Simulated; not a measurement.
We consider hcp Co, described by BLYP (plane waves, PAW).

Settings: plane-wave cutoff 520 eV, 24×24×14 k mesh (along the axes of the cell as run), Fermi–Dirac smearing 0.05 eV, spin-polarised with parallel moments, scalar-relativistic PAW data made under PBE.

The cell is scaled about its equilibrium volume (c/a is 1.615 there and is free to change, but hardly does):

Shape and atoms are relaxed at each volume.

| V (Å³/atom) | P (GPa) | moment (μB per cell of 2 atoms) |
|---|---|---|
| 10.899 | 8.46 | 3.19 |
| 11.126 | 4.00 | 3.22 |
| 11.353 | 0.00 | 3.24 |
| 11.580 | -3.58 | 3.26 |
| 11.808 | -6.77 | 3.28 |

The program is a quantum-chemistry and plane-wave code.
